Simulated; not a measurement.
# How the smallest direct gap on the k points sampled of rutile TiO2 moves with the method

No measured gap is used here.

```csv
level (code),value (eV),cell (Å³/atom)
LDA,(withheld),10.40
PBE,(withheld),10.40
revPBE,1.87,10.84
PBEsol-D3(BJ),1.88,10.17
rVV10,(withheld),10.73
r²SCAN,2.23,10.40
r²SCAN-D4,2.23,10.33
r²SCAN+rVV10,2.22,10.34
dielectric-dependent PBE hybrid,3.02,10.40
HSE06,(withheld),10.40
PBE0,4.16,10.40
Hartree–Fock,12.54,10.40
```

Question: Some entries are withheld; supply them.

Answer: 
- LDA, value (eV): 1.82
- PBE, value (eV): 1.90
- rVV10, value (eV): 1.79
- HSE06, value (eV): 3.40

Computed values are for a static lattice.  The dielectric-dependent PBE hybrid took an exact-exchange fraction of 0.128 (1/ε∞ as computed). Values are at the measured cell; revPBE at the level's own relaxed cell; PBEsol-D3(BJ) at the level's own relaxed cell; rVV10 at the level's own equilibrium cell; r²SCAN-D4 at the level's own relaxed cell; r²SCAN+rVV10 at the level's own relaxed cell. Cutoffs and k meshes differ between the levels. The program's density-functional and Hartree–Fock values are scalar-relativistic unless marked +SOC, with PAW data made under PBE.
